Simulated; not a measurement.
# C2H3O2: rigid scan of one bond length from a Python script

How does the energy of C2H3O2 change as one bond is stretched? Wanted for C2H3O2: a rigid scan of one bond length. SMILES: [CH2]C(=O)O.

All numbers are computed with the Python package of the program. Level of theory: PBE0+D3(BJ)/6-31G*.

## Step 1: Starting point

Bond lengths: C1–C2 1.393 Å, C2–O3 1.231 Å, C2–O4 1.406 Å, C1–H5 1.141 Å, C1–H6 1.090 Å, O4–H7 0.977 Å. Angles: C1–C2–O3 126.3°, C1–C2–O4 108.6°, O3–C2–O4 125.1°, C2–C1–H5 117.6°, C2–C1–H6 125.7°, H5–C1–H6 116.6°, C2–O4–H7 101.2°.

The script holds or builds the structure itself.

## Step 2: The code

File scan.py:

```python
"""Potential curve of C2H3O2 along one bond."""

import dft as az
from ase import Atoms
import numpy as np

BASIS = "6-31G*"
FUNCTIONAL = "pbe0"
VDW = "d3bj"

atoms = Atoms(["C", "C", "O", "O", "H", "H", "H"], positions=[
    [-0.4777, 0.8864, 0.0319],
    [-0.0478, -0.427, -0.1433],
    [-0.67, -1.3286, -0.7045],
    [1.2446, -0.5507, 0.3973],
    [-1.4976, 1.1705, -0.3934],
    [0.0841, 1.6792, 0.5248],
    [1.4257, -1.4978, 0.2417],
])
mol = az.Crystal.molecule_from_ase(atoms)

symbols = [site.symbol for site in mol.cartesian_sites]
start = np.array([site.position_ang for site in mol.cartesian_sites])
axis = (start[6] - start[3]) / np.linalg.norm(start[6] - start[3])
moving = [6]
lengths, energies = [0.83, 0.9, 0.98, 1.07, 1.22, 1.47, 1.76, 2.15], []
for length in lengths:
    xyz = start.copy()
    xyz[moving] += (length - np.linalg.norm(start[6] - start[3])) * axis
    point = az.Crystal.molecule()
    for symbol, place in zip(symbols, xyz):
        point = point.atom(symbol, place.tolist())
    calc = (
        point.calculation()
        .basis(gaussian=BASIS)
        .functional(FUNCTIONAL, dispersion=VDW)
        .spin("collinear", total=1)
    )
    report = calc.run().report
    energies.append(report["free_energy_ev"])
    print(f"r = {length:6.3f} A  E = {energies[-1]:.5f} eV  <S^2> = {abs(report['mean_field']['state']['spin_squared']):.3f}")

print("energy above the lowest point (eV):", [round(e - min(energies), 3) for e in energies])
```

## Step 3: The run

Run with:

```console
$ python scan.py
```

Standard output:

```text
r =  0.830 A  E = -6207.87953 eV  <S^2> = 0.762
r =  0.900 A  E = -6208.44315 eV  <S^2> = 0.762
r =  0.980 A  E = -6208.60173 eV  <S^2> = 0.762
r =  1.070 A  E = -6208.42107 eV  <S^2> = 0.761
r =  1.220 A  E = -6207.72441 eV  <S^2> = 0.761
r =  1.470 A  E = -6206.30440 eV  <S^2> = 0.761
r =  1.760 A  E = -6204.88582 eV  <S^2> = 1.026
r =  2.150 A  E = -6204.07904 eV  <S^2> = 1.527
energy above the lowest point (eV): [0.722, 0.159, 0.0, 0.181, 0.877, 2.297, 3.716, 4.523]
```

Wall time 26 s (1 thread of Arm Neoverse V2, shared host); peak memory 0.23 GiB.

## Step 4: Run by run

The 8 runs, in the order started:

```csv
run,distance (Å),energy from run 3 (eV),<S²>,SCF cycles,CPU time (s)
1,0.83,0.7222,0.76,18,2
2,0.90,0.1586,0.76,18,2
3,0.98,0.0000,0.76,18,2
4,1.07,0.1807,0.76,18,1.9
5,1.22,0.8773,0.76,18,2
6,1.47,2.2973,0.76,23,2.2
7,1.76,3.7159,1.03,40,5.3
8,2.15,4.5227,1.53,87,8.4
```

## Step 5: Outcome

| quantity | value |
| --- | --- |
| runs compared | 8 |
| range of energy | 4.523 eV |
| lowest point, distance (Å) | 0.98 |

In words: The lowest point, at 0.98, lies inside the range. The ends stand 0.722 and 4.52 eV above it. The distance scanned is the script's pair 3, 6. <S²> moves from 0.76 to 1.53: along the scan the mean field breaks spin symmetry. The dearest, run 8 (distance 2.15), took some 4.4 times as long as run 4 (distance 1.07). The rest of the molecule is held rigid at a force-field or estimated start geometry, and the basis set is modest; single-reference methods fail as a bond breaks. The run takes the species as open-shell (spin multiplicity 2), which needn't be its ground state.
